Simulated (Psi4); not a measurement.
# F2 (fluorine) at HF/cc-pVTZ

Aim: the vertical ionisation energy of F2 (fluorine) at HF/cc-pVTZ, from 2 runs. 

The calculation is run with Psi4 1.11.

4 further runs of the same task are left out: 4 that didn't finish.

### 1 Starting point

F2 has 2 atoms, charge 0, and is taken as a singlet. SMILES: `FF`. Geometry: relaxed at PBE0-D4/def2-TZVP.

Bond lengths: F1–F2 1.376 Å.

### 2 The energy at HF/cc-pVTZ

File f2.inp:

```
memory 1.6 GB

molecule mol {
  0 1
  F     -0.583900     0.212400    -0.295000
  F      0.583900    -0.212400     0.295000
  symmetry c1
  no_reorient
  no_com
}

set {
  basis cc-pVTZ
  reference rhf
  puream true
  e_convergence 1e-09
  d_convergence 1e-08
  scf_type pk
}

E, wfn = energy("hf", return_wfn=True)
oeprop(wfn, "MULLIKEN_CHARGES", "QUADRUPOLE", "LOWDIN_CHARGES")
print_variables()
```

Run with:

```sh
$ psi4 -n 1 f2.inp f2.out
```

f2.out:

```text
[...]
  Running in c1 symmetry.
[...]
  Nuclear repulsion =   31.159450748216873
[...]
  Multiplicity = 1
[...]
  Nalpha       = 9
  Nbeta        = 9
[...]
    Number of basis functions: 60
[...]
   @RHF iter   1:  -198.73105997635491   -5.48197e-01   4.87315e-03 ADIIS/DIIS
[...]
   @RHF iter   8:  -198.75601330137562   -8.21387e-12   8.57955e-09 DIIS
[...]
    Orbital Energies [Eh]
    ---------------------
    Doubly Occupied:
       1A    -26.425196     2A    -26.424940     3A     -1.783228
       4A     -1.487078     5A     -0.816978     6A     -0.816978
       7A     -0.763551     8A     -0.657171     9A     -0.657171
[...]
  @RHF Final Energy:  -198.75601330137562
   => Energetics <=
    Nuclear Repulsion Energy =             31.1594507482168730
    One-Electron Energy =                -340.1663473915567124
    Two-Electron Energy =                 110.2508833419641974
    Total Energy =                       -198.7560133013756172
[...]
 Multipole Moments:
 ------------------------------------------------------------------------------------
     Multipole            Electronic (a.u.)      Nuclear  (a.u.)        Total (a.u.)
 ------------------------------------------------------------------------------------
 L = 1.  Multiply by 2.5417464519 to convert [e a0] to [Debye]
 Dipole X            :         -0.0000000            0.0000000           -0.0000000
 Dipole Y            :          0.0000000            0.0000000            0.0000000
 Dipole Z            :         -0.0000000            0.0000000           -0.0000000
 Magnitude           :                                                    0.0000000
 L = 2.  Multiply by 1.3450342976 to convert [e a0^2] to [Debye ang]
 Quadrupole XX       :        -28.5653490           21.9152884           -6.6500606
 Quadrupole XY       :          7.8506207           -7.9719254           -0.1213047
[...]
  Mulliken Charges: (a.u.)
   Center  Symbol    Alpha    Beta     Spin     Total
       1     F     4.50000  4.50000  0.00000  0.00000
       2     F     4.50000  4.50000  0.00000 -0.00000
   Total alpha =  9.00000, Total beta =  9.00000, Total charge = -0.00000
  Lowdin Charges: (a.u.)
   Center  Symbol    Alpha    Beta     Spin     Total
       1     F     4.50000  4.50000  0.00000  0.00000
       2     F     4.50000  4.50000  0.00000 -0.00000
  Total alpha =  9.00000, Total beta =  9.00000, Total charge = -0.00000
[...]
```

Wall time 2.5 s (1 thread of Intel Xeon Platinum 8259CL at 2.50GHz (Skylake/Cascade Lake), shared host); peak memory 0.24 GiB.

### 3 The doublet cation: energy and gradient at UHF/cc-pVTZ

File f2.xyz:

```xyz
2
F2
F     -0.583900     0.212400    -0.295000
F      0.583900    -0.212400     0.295000
```

File job.py:

```python
import psi4

psi4.set_memory(1600000000)
psi4.set_num_threads(1)
psi4.core.set_output_file('output.dat', False)

with open('f2.xyz') as f:
    atoms = ''.join(f.readlines()[2:])
geom = psi4.geometry('1 2\n' + atoms + 'symmetry c1\nno_reorient\nno_com')

options = {'basis': 'cc-pVTZ', 'reference': 'uhf', 'puream': True, 'e_convergence': 1e-09, 'd_convergence': 1e-08, 'scf_type': 'pk', 'maxiter': 100}
psi4.set_options(options)

result = psi4.gradient('scf')
print('gradient / Eh bohr^-1')
print(result.np.round(6))
```

Run with:

```sh
$ python job.py
```

output.dat:

```text
[...]
  Running in c1 symmetry.
[...]
  Nuclear repulsion =   31.159450748216873
[...]
  Multiplicity = 2
[...]
  Nalpha       = 9
  Nbeta        = 8
[...]
    Number of basis functions: 60
[...]
   @UHF iter   1:  -198.04087343556961    1.41990e-01   1.01952e-02 ADIIS/DIIS
[...]
   @UHF iter  11:  -198.16961917583458   -2.84217e-13   1.40252e-09 DIIS
[...]
   @S^2 Observed:                7.684704748E-01
[...]
    Orbital Energies [Eh]
    ---------------------
    Alpha Occupied:
       1A    -27.015366     2A    -27.015085     3A     -2.324301
       4A     -2.031852     5A     -1.392937     6A     -1.328912
       7A     -1.268316     8A     -1.252103     9A     -1.181941
    Alpha Virtual:
      10A     -0.382238    11A      0.448458    12A      0.468026
      13A      0.474487    14A      0.602327    15A      0.605890
      16A      0.628383    17A      0.733596    18A      1.326287
      19A      1.408747    20A      1.435974    21A      1.609526
      22A      1.609964    23A      1.865522    24A      1.865816
      25A      1.958267    26A      2.381571    27A      2.414336
[...]
  @UHF Final Energy:  -198.16961917583458
   => Energetics <=
    Nuclear Repulsion Energy =             31.1594507482168730
    One-Electron Energy =                -330.9971681392817118
    Two-Electron Energy =                 101.6680982152302306
    Total Energy =                       -198.1696191758345833
  UHF NO Occupations:
  HONO-2 :    7  A 1.9992479
  HONO-1 :    8  A 1.9921002
[...]
 Multipole Moments:
 ------------------------------------------------------------------------------------
     Multipole            Electronic (a.u.)      Nuclear  (a.u.)        Total (a.u.)
 ------------------------------------------------------------------------------------
 L = 1.  Multiply by 2.5417464519 to convert [e a0] to [Debye]
 Dipole X            :          0.0000000            0.0000000            0.0000000
 Dipole Y            :         -0.0000000            0.0000000           -0.0000000
 Dipole Z            :          0.0000000            0.0000000            0.0000000
 Magnitude           :                                                    0.0000000
[...]
  -Total Gradient:
     Atom            X                  Y                   Z
    ------   -----------------  -----------------  -----------------
       1       -0.141988917422     0.051650018942    -0.071736137420
       2        0.141988917422    -0.051650018942     0.071736137420
[...]
```

The script printed:

```text
gradient / Eh bohr^-1
[[-0.141989  0.05165  -0.071736]
 [ 0.141989 -0.05165   0.071736]]
```

It took 3.9 s on 1 thread of Intel Xeon Platinum 8259CL at 2.50GHz (Skylake/Cascade Lake), shared host; peak memory 0.24 GiB.

### 4 What came out

Level: HF/cc-pVTZ.

| quantity | value |
| --- | --- |
| singlet F2: total energy | -198.75601 Eh |
| singlet F2: dipole moment | 0.00 D |
| singlet F2: HOMO energy | -17.88 eV |
| singlet F2: LUMO energy | 3.37 eV |
| singlet F2: HOMO–LUMO gap | 21.25 eV |
| doublet cation: total energy | -198.16962 Eh |
| doublet cation: HOMO energy (highest over α and β) | -28.66 eV |
| doublet cation: LUMO energy (lowest over α and β) | -14.22 eV |
| doublet cation: ⟨S²⟩ | 0.768 |
| doublet cation: largest force on an atom | 8.601 eV/Å |
| vertical ionisation energy (to the doublet cation) | 15.957 eV |

In words: Removing an electron at fixed nuclei costs 15.96 eV (1540 kJ/mol). The negative HOMO energy of the first species, 17.88 eV, lies 1.93 eV above that difference.
